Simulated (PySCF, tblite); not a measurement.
# PHF+: diradical character, part 2 of 4

tblite 0.8.0 and PySCF 2.14.0. Atoms count from 0.

## 8. Diradical character: BHandHLYP/def2-TZVP, geometry of multiplicity 3

The job: settings as JSON, then the geometry in Å.

```
{"job": {"kind": "bs", "xc": "BHandHLYP", "basis": "def2-TZVP", "rks": true, "grid": 1}, "charge": 1, "high_spin_multiplicity": 3}
P     -0.054246     0.543321    -0.006652
F      1.293065    -0.218609    -0.017506
H     -1.215857    -0.329689    -0.000948
```

With the program's defaults for keys left out, this is: BHandHLYP/def2-TZVP high-spin, broken-symmetry and restricted single points, gas phase.

Output:

```text
high-spin state, multiplicity 3
final grid: 14184 points
cycle   1  E = -441.3864704758  dE = -9.557e-03  |g| = 3.450e-02  |ddm| = 1.335e-01
cycle   2  E = -441.3869569643  dE = -4.865e-04  |g| = 3.349e-02  |ddm| = 4.604e-02
cycle   3  E = -441.3873505219  dE = -3.936e-04  |g| = 8.812e-03  |ddm| = 1.810e-02
cycle   4  E = -441.3874322473  dE = -8.173e-05  |g| = 3.361e-03  |ddm| = 1.180e-02
cycle   5  E = -441.3874550016  dE = -2.275e-05  |g| = 1.164e-03  |ddm| = 7.742e-03
cycle   6  E = -441.3874582187  dE = -3.217e-06  |g| = 3.740e-04  |ddm| = 3.486e-03
cycle   7  E = -441.3874584358  dE = -2.172e-07  |g| = 7.743e-05  |ddm| = 8.340e-04
cycle   8  E = -441.3874584484  dE = -1.254e-08  |g| = 2.200e-05  |ddm| = 1.933e-04
cycle   9  E = -441.3874584493  dE = -9.449e-10  |g| = 7.690e-06  |ddm| = 5.454e-05
converged SCF energy = -441.3874584493

broken-symmetry state, M_S = 0, start: spins of the second site flipped
final grid: 14184 points
cycle   1  E = -441.4147549416  dE = -4.581e-02  |g| = 5.896e-02  |ddm| = 3.182e-01
cycle   2  E = -441.4259281788  dE = -1.117e-02  |g| = 3.024e-02  |ddm| = 1.484e-01
cycle   3  E = -441.4309216784  dE = -4.993e-03  |g| = 2.194e-02  |ddm| = 1.165e-01
cycle   4  E = -441.4328091643  dE = -1.887e-03  |g| = 1.576e-02  |ddm| = 7.109e-02
cycle   5  E = -441.4341195302  dE = -1.310e-03  |g| = 8.836e-03  |ddm| = 7.714e-02
cycle   6  E = -441.4349167934  dE = -7.973e-04  |g| = 3.752e-03  |ddm| = 9.095e-02
cycle   7  E = -441.4351176337  dE = -2.008e-04  |g| = 2.108e-03  |ddm| = 4.769e-02
cycle   8  E = -441.4352339904  dE = -1.164e-04  |g| = 9.976e-04  |ddm| = 5.606e-02
cycle   9  E = -441.4352628296  dE = -2.884e-05  |g| = 4.153e-04  |ddm| = 3.247e-02
cycle  10  E = -441.4352709306  dE = -8.101e-06  |g| = 2.340e-04  |ddm| = 1.804e-02
cycle  11  E = -441.4352739443  dE = -3.014e-06  |g| = 1.483e-04  |ddm| = 1.116e-02
cycle  12  E = -441.4352760634  dE = -2.119e-06  |g| = 7.664e-05  |ddm| = 1.375e-02
cycle  13  E = -441.4352766786  dE = -6.152e-07  |g| = 4.505e-05  |ddm| = 8.333e-03
cycle  14  E = -441.4352768714  dE = -1.928e-07  |g| = 2.177e-05  |ddm| = 5.764e-03
cycle  15  E = -441.4352769124  dE = -4.102e-08  |g| = 5.599e-06  |ddm| = 4.195e-03
cycle  16  E = -441.4352769106  dE =  1.887e-09  |g| = 3.875e-06  |ddm| = 1.201e-03
converged SCF energy = -441.4352769106

<S^2> high spin = 2.0064, broken symmetry = 0.0133
E(HS) - E(BS) = 10494.94 cm-1
J_noodleman = -10494.94 cm-1
J_unprojected = -5247.47 cm-1
J_yamaguchi = -5265.46 cm-1

restricted closed-shell singlet
final grid: 14184 points
cycle   1  E = -441.4348137898  dE = -6.199e-03  |g| = 5.077e-02  |ddm| = 1.988e-01
cycle   2  E = -441.4349422377  dE = -1.284e-04  |g| = 4.657e-02  |ddm| = 4.599e-02
cycle   3  E = -441.4352477230  dE = -3.055e-04  |g| = 1.192e-02  |ddm| = 2.198e-02
cycle   4  E = -441.4352717711  dE = -2.405e-05  |g| = 1.691e-03  |ddm| = 5.462e-03
cycle   5  E = -441.4352733412  dE = -1.570e-06  |g| = 3.441e-04  |ddm| = 2.384e-03
cycle   6  E = -441.4352734029  dE = -6.166e-08  |g| = 6.155e-05  |ddm| = 4.622e-04
cycle   7  E = -441.4352734045  dE = -1.610e-09  |g| = 1.453e-05  |ddm| = 7.953e-05
converged SCF energy = -441.4352734045
```

It took 1.7 s on 1 thread of Arm Neoverse V2, shared host; peak memory 0.26 GiB.

The broken-symmetry state collapsed to a closed shell, so its J has no meaning.

From this job:

```csv
quantity,value
closed shell less high spin,-30.0 kcal/mol
```

## 9. Diradical character: PBE0/def2-TZVP, geometry of multiplicity 3

The job: settings as JSON, then the geometry in Å.

```
{"job": {"kind": "bs", "xc": "PBE0", "basis": "def2-TZVP", "rks": true, "grid": 1}, "charge": 1, "high_spin_multiplicity": 3}
P     -0.054246     0.543321    -0.006652
F      1.293065    -0.218609    -0.017506
H     -1.215857    -0.329689    -0.000948
```

Method: PBE0/def2-TZVP high-spin, broken-symmetry and restricted single points, gas phase.

Output:

```text
high-spin state, multiplicity 3
final grid: 14184 points
cycle   1  E = -441.1953483666  dE = -1.376e-02  |g| = 9.898e-02  |ddm| = 1.975e-01
cycle   2  E = -441.1897319870  dE =  5.616e-03  |g| = 1.743e-01  |ddm| = 1.338e-01
cycle   3  E = -441.1991363673  dE = -9.404e-03  |g| = 7.322e-03  |ddm| = 7.113e-02
cycle   4  E = -441.1991853911  dE = -4.902e-05  |g| = 3.385e-03  |ddm| = 1.246e-02
cycle   5  E = -441.1991954586  dE = -1.007e-05  |g| = 1.605e-03  |ddm| = 4.498e-03
cycle   6  E = -441.1991979833  dE = -2.525e-06  |g| = 2.564e-04  |ddm| = 2.749e-03
cycle   7  E = -441.1991980973  dE = -1.141e-07  |g| = 9.164e-05  |ddm| = 6.159e-04
cycle   8  E = -441.1991981071  dE = -9.712e-09  |g| = 2.127e-05  |ddm| = 1.695e-04
converged SCF energy = -441.1991981071

broken-symmetry state, M_S = 0, start: spins of the second site flipped
final grid: 14184 points
cycle   1  E = -441.2314384027  dE = -5.127e-02  |g| = 6.166e-02  |ddm| = 4.416e-01
cycle   2  E = -441.2382591226  dE = -6.821e-03  |g| = 2.291e-02  |ddm| = 1.389e-01
cycle   3  E = -441.2401561471  dE = -1.897e-03  |g| = 1.660e-02  |ddm| = 7.312e-02
cycle   4  E = -441.2413331571  dE = -1.177e-03  |g| = 1.206e-02  |ddm| = 6.613e-02
cycle   5  E = -441.2419504092  dE = -6.173e-04  |g| = 9.035e-03  |ddm| = 5.198e-02
cycle   6  E = -441.2425064558  dE = -5.560e-04  |g| = 3.691e-03  |ddm| = 7.734e-02
cycle   7  E = -441.2427037038  dE = -1.972e-04  |g| = 1.901e-03  |ddm| = 5.320e-02
cycle   8  E = -441.2427980179  dE = -9.431e-05  |g| = 1.021e-03  |ddm| = 4.634e-02
cycle   9  E = -441.2428441801  dE = -4.616e-05  |g| = 6.415e-04  |ddm| = 4.321e-02
cycle  10  E = -441.2428557178  dE = -1.154e-05  |g| = 4.704e-04  |ddm| = 1.822e-02
cycle  11  E = -441.2428658046  dE = -1.009e-05  |g| = 3.088e-04  |ddm| = 2.356e-02
cycle  12  E = -441.2428720877  dE = -6.283e-06  |g| = 2.118e-04  |ddm| = 2.436e-02
cycle  13  E = -441.2428756254  dE = -3.538e-06  |g| = 2.022e-04  |ddm| = 2.607e-02
cycle  14  E = -441.2428749545  dE =  6.709e-07  |g| = 2.169e-04  |ddm| = 6.743e-03
cycle  15  E = -441.2428766508  dE = -1.696e-06  |g| = 1.113e-04  |ddm| = 2.257e-02
cycle  16  E = -441.2428769225  dE = -2.717e-07  |g| = 3.622e-05  |ddm| = 2.184e-02
cycle  17  E = -441.2428768887  dE =  3.381e-08  |g| = 2.942e-05  |ddm| = 1.832e-03
cycle  18  E = -441.2428769649  dE = -7.618e-08  |g| = 4.162e-05  |ddm| = 5.599e-03
cycle  19  E = -441.2428769720  dE = -7.118e-09  |g| = 3.499e-05  |ddm| = 1.510e-03
converged SCF energy = -441.2428769720

<S^2> high spin = 2.0041, broken symmetry = 0.0000
E(HS) - E(BS) = 9586.40 cm-1
J_noodleman = -9586.40 cm-1
J_unprojected = -4793.20 cm-1
J_yamaguchi = -4783.41 cm-1

restricted closed-shell singlet
final grid: 14184 points
cycle   1  E = -441.2416915175  dE = -6.340e-03  |g| = 8.500e-02  |ddm| = 2.243e-01
cycle   2  E = -441.2406108167  dE =  1.081e-03  |g| = 1.221e-01  |ddm| = 9.180e-02
cycle   3  E = -441.2428010389  dE = -2.190e-03  |g| = 2.107e-02  |ddm| = 5.593e-02
cycle   4  E = -441.2428765543  dE = -7.552e-05  |g| = 1.450e-03  |ddm| = 1.076e-02
cycle   5  E = -441.2428769361  dE = -3.818e-07  |g| = 3.586e-04  |ddm| = 1.286e-03
cycle   6  E = -441.2428769720  dE = -3.590e-08  |g| = 8.558e-05  |ddm| = 3.850e-04
cycle   7  E = -441.2428769740  dE = -1.987e-09  |g| = 1.004e-05  |ddm| = 9.654e-05
converged SCF energy = -441.2428769740
```

Run time: 1.8 s. Hardware: 1 thread of Arm Neoverse V2, shared host; peak memory 0.26 GiB.

The broken-symmetry state collapsed to a closed shell, so its J has no meaning.

Key values:

| quantity | value |
| --- | --- |
| closed shell less high spin | -27.4 kcal/mol |

## 10. Diradical character: BHandHLYP/def2-TZVP, X2C, geometry of multiplicity 3

The job: settings as JSON, then the geometry in Å.

```
{"job": {"kind": "bs", "xc": "BHandHLYP", "basis": "def2-TZVP", "rks": true, "grid": 1, "x2c": true}, "charge": 1, "high_spin_multiplicity": 3}
P     -0.054246     0.543321    -0.006652
F      1.293065    -0.218609    -0.017506
H     -1.215857    -0.329689    -0.000948
```

Level: BHandHLYP/def2-TZVP high-spin, broken-symmetry and restricted single points, scalar X2C, gas phase.

Output:

```text
high-spin state, multiplicity 3
final grid: 14184 points
cycle   1  E = -442.1199004506  dE =  5.122e-01  |g| = 3.838e-01  |ddm| = 1.056e+00
cycle   2  E = -442.1224847251  dE = -2.584e-03  |g| = 4.915e-01  |ddm| = 6.708e-01
cycle   3  E = -442.1995482025  dE = -7.706e-02  |g| = 7.559e-02  |ddm| = 2.385e-01
cycle   4  E = -442.2014484968  dE = -1.900e-03  |g| = 1.394e-02  |ddm| = 5.348e-02
cycle   5  E = -442.2016412380  dE = -1.927e-04  |g| = 3.933e-03  |ddm| = 2.380e-02
cycle   6  E = -442.2016673099  dE = -2.607e-05  |g| = 1.327e-03  |ddm| = 7.761e-03
cycle   7  E = -442.2016715859  dE = -4.276e-06  |g| = 4.996e-04  |ddm| = 3.068e-03
cycle   8  E = -442.2016723017  dE = -7.158e-07  |g| = 1.815e-04  |ddm| = 1.438e-03
cycle   9  E = -442.2016723783  dE = -7.659e-08  |g| = 5.049e-05  |ddm| = 5.198e-04
cycle  10  E = -442.2016723842  dE = -5.917e-09  |g| = 1.233e-05  |ddm| = 1.488e-04
converged SCF energy = -442.2016723842

broken-symmetry state, M_S = 0, start: spins of the second site flipped
final grid: 14184 points
cycle   1  E = -442.2292543752  dE = -4.617e-02  |g| = 5.920e-02  |ddm| = 3.194e-01
cycle   2  E = -442.2405196251  dE = -1.127e-02  |g| = 3.045e-02  |ddm| = 1.492e-01
cycle   3  E = -442.2455356244  dE = -5.016e-03  |g| = 2.239e-02  |ddm| = 1.164e-01
cycle   4  E = -442.2474412935  dE = -1.906e-03  |g| = 1.595e-02  |ddm| = 7.084e-02
cycle   5  E = -442.2487933070  dE = -1.352e-03  |g| = 8.930e-03  |ddm| = 7.837e-02
cycle   6  E = -442.2496203349  dE = -8.270e-04  |g| = 3.830e-03  |ddm| = 9.279e-02
cycle   7  E = -442.2498308963  dE = -2.106e-04  |g| = 2.162e-03  |ddm| = 4.895e-02
cycle   8  E = -442.2499553853  dE = -1.245e-04  |g| = 1.045e-03  |ddm| = 5.822e-02
cycle   9  E = -442.2499875863  dE = -3.220e-05  |g| = 4.544e-04  |ddm| = 3.431e-02
cycle  10  E = -442.2499973918  dE = -9.805e-06  |g| = 2.674e-04  |ddm| = 1.990e-02
cycle  11  E = -442.2500014445  dE = -4.053e-06  |g| = 1.748e-04  |ddm| = 1.324e-02
cycle  12  E = -442.2500046474  dE = -3.203e-06  |g| = 9.933e-05  |ddm| = 1.779e-02
cycle  13  E = -442.2500057754  dE = -1.128e-06  |g| = 6.539e-05  |ddm| = 1.225e-02
cycle  14  E = -442.2500062626  dE = -4.873e-07  |g| = 4.654e-05  |ddm| = 1.051e-02
cycle  15  E = -442.2500064214  dE = -1.587e-07  |g| = 3.353e-05  |ddm| = 7.615e-03
cycle  16  E = -442.2500064500  dE = -2.867e-08  |g| = 6.191e-06  |ddm| = 1.351e-02
cycle  17  E = -442.2500064516  dE = -1.558e-09  |g| = 8.715e-06  |ddm| = 2.766e-04
converged SCF energy = -442.2500064516

<S^2> high spin = 2.0065, broken symmetry = 0.0033
E(HS) - E(BS) = 10608.10 cm-1
J_noodleman = -10608.10 cm-1
J_unprojected = -5304.05 cm-1
J_yamaguchi = -5295.52 cm-1

restricted closed-shell singlet
final grid: 14184 points
cycle   1  E = -442.2495317365  dE = -6.176e-03  |g| = 5.179e-02  |ddm| = 1.980e-01
cycle   2  E = -442.2496472394  dE = -1.155e-04  |g| = 4.858e-02  |ddm| = 4.759e-02
cycle   3  E = -442.2499806838  dE = -3.334e-04  |g| = 1.181e-02  |ddm| = 2.273e-02
cycle   4  E = -442.2500044662  dE = -2.378e-05  |g| = 1.721e-03  |ddm| = 5.478e-03
cycle   5  E = -442.2500060641  dE = -1.598e-06  |g| = 3.494e-04  |ddm| = 2.412e-03
cycle   6  E = -442.2500061284  dE = -6.432e-08  |g| = 6.159e-05  |ddm| = 4.717e-04
cycle   7  E = -442.2500061301  dE = -1.664e-09  |g| = 1.462e-05  |ddm| = 8.049e-05
converged SCF energy = -442.2500061301
```

It took 2 s on 1 thread of Arm Neoverse V2, shared host; peak memory 0.26 GiB.

The broken-symmetry state collapsed to a closed shell, so its J has no meaning.

From this job:

| quantity | value |
| --- | --- |
| closed shell less high spin | -30.3 kcal/mol |

## 11. Diradical character: BHandHLYP/6-31+G*, geometry of multiplicity 3

The job: settings as JSON, then the geometry in Å.

```
{"job": {"kind": "bs", "xc": "BHandHLYP", "basis": "6-31+G*", "rks": true, "grid": 1, "x2c": false}, "charge": 1, "high_spin_multiplicity": 3}
P     -0.054246     0.543321    -0.006652
F      1.293065    -0.218609    -0.017506
H     -1.215857    -0.329689    -0.000948
```

With the program's defaults for keys left out, this is: BHandHLYP/6-31+G* high-spin, broken-symmetry and restricted single points, gas phase.

Output:

```text
high-spin state, multiplicity 3
final grid: 14184 points
cycle   1  E = -441.2243832737  dE =  5.302e-01  |g| = 3.465e-01  |ddm| = 1.251e+00
cycle   2  E = -441.2459737723  dE = -2.159e-02  |g| = 3.954e-01  |ddm| = 7.091e-01
cycle   3  E = -441.3018493407  dE = -5.588e-02  |g| = 7.928e-02  |ddm| = 2.849e-01
cycle   4  E = -441.3041060693  dE = -2.257e-03  |g| = 1.112e-02  |ddm| = 6.395e-02
cycle   5  E = -441.3042649238  dE = -1.589e-04  |g| = 2.565e-03  |ddm| = 2.539e-02
cycle   6  E = -441.3042792936  dE = -1.437e-05  |g| = 1.006e-03  |ddm| = 6.899e-03
cycle   7  E = -441.3042816775  dE = -2.384e-06  |g| = 3.791e-04  |ddm| = 2.936e-03
cycle   8  E = -441.3042821312  dE = -4.538e-07  |g| = 1.070e-04  |ddm| = 1.523e-03
cycle   9  E = -441.3042821587  dE = -2.745e-08  |g| = 2.907e-05  |ddm| = 4.037e-04
cycle  10  E = -441.3042821603  dE = -1.669e-09  |g| = 7.246e-06  |ddm| = 1.006e-04
converged SCF energy = -441.3042821603

broken-symmetry state, M_S = 0, start: spins of the second site flipped
final grid: 14184 points
cycle   1  E = -441.3304683938  dE = -4.482e-02  |g| = 5.349e-02  |ddm| = 4.285e-01
cycle   2  E = -441.3417236540  dE = -1.126e-02  |g| = 2.899e-02  |ddm| = 2.000e-01
cycle   3  E = -441.3471638850  dE = -5.440e-03  |g| = 1.948e-02  |ddm| = 1.743e-01
cycle   4  E = -441.3490811147  dE = -1.917e-03  |g| = 1.496e-02  |ddm| = 1.055e-01
cycle   5  E = -441.3502815878  dE = -1.200e-03  |g| = 7.385e-03  |ddm| = 1.074e-01
cycle   6  E = -441.3509196995  dE = -6.381e-04  |g| = 3.445e-03  |ddm| = 1.109e-01
cycle   7  E = -441.3511404308  dE = -2.207e-04  |g| = 1.630e-03  |ddm| = 8.162e-02
cycle   8  E = -441.3512208064  dE = -8.038e-05  |g| = 7.588e-04  |ddm| = 6.357e-02
cycle   9  E = -441.3512425719  dE = -2.177e-05  |g| = 4.348e-04  |ddm| = 3.305e-02
cycle  10  E = -441.3512535261  dE = -1.095e-05  |g| = 2.907e-04  |ddm| = 2.647e-02
cycle  11  E = -441.3512626122  dE = -9.086e-06  |g| = 1.631e-04  |ddm| = 3.862e-02
cycle  12  E = -441.3512670442  dE = -4.432e-06  |g| = 1.304e-04  |ddm| = 4.566e-02
cycle  13  E = -441.3512633713  dE =  3.673e-06  |g| = 2.000e-04  |ddm| = 4.047e-02
cycle  14  E = -441.3512677699  dE = -4.399e-06  |g| = 2.864e-05  |ddm| = 5.924e-02
cycle  15  E = -441.3512680392  dE = -2.693e-07  |g| = 4.482e-05  |ddm| = 1.484e-02
cycle  16  E = -441.3512680865  dE = -4.734e-08  |g| = 1.761e-05  |ddm| = 5.946e-03
cycle  17  E = -441.3512680957  dE = -9.135e-09  |g| = 6.360e-06  |ddm| = 2.374e-03
converged SCF energy = -441.3512680957

<S^2> high spin = 2.0055, broken symmetry = 0.0000
E(HS) - E(BS) = 10312.22 cm-1
J_noodleman = -10312.22 cm-1
J_unprojected = -5156.11 cm-1
J_yamaguchi = -5141.89 cm-1

restricted closed-shell singlet
final grid: 14184 points
cycle   1  E = -441.3508423510  dE = -5.788e-03  |g| = 4.469e-02  |ddm| = 2.398e-01
cycle   2  E = -441.3509115108  dE = -6.916e-05  |g| = 4.514e-02  |ddm| = 5.681e-02
cycle   3  E = -441.3512507439  dE = -3.392e-04  |g| = 8.783e-03  |ddm| = 2.935e-02
cycle   4  E = -441.3512668434  dE = -1.610e-05  |g| = 1.492e-03  |ddm| = 8.754e-03
cycle   5  E = -441.3512680724  dE = -1.229e-06  |g| = 1.891e-04  |ddm| = 3.490e-03
cycle   6  E = -441.3512680980  dE = -2.559e-08  |g| = 4.285e-05  |ddm| = 4.213e-04
cycle   7  E = -441.3512680993  dE = -1.292e-09  |g| = 8.551e-06  |ddm| = 1.215e-04
converged SCF energy = -441.3512680993
```

It took 1.1 s on 1 thread of Arm Neoverse V2, shared host; peak memory 0.26 GiB.

The broken-symmetry state collapsed to a closed shell, so its J has no meaning.

From this job:

```
                   quantity           value
closed shell less high spin  -29.5 kcal/mol
```

[end of part 2 of 4]
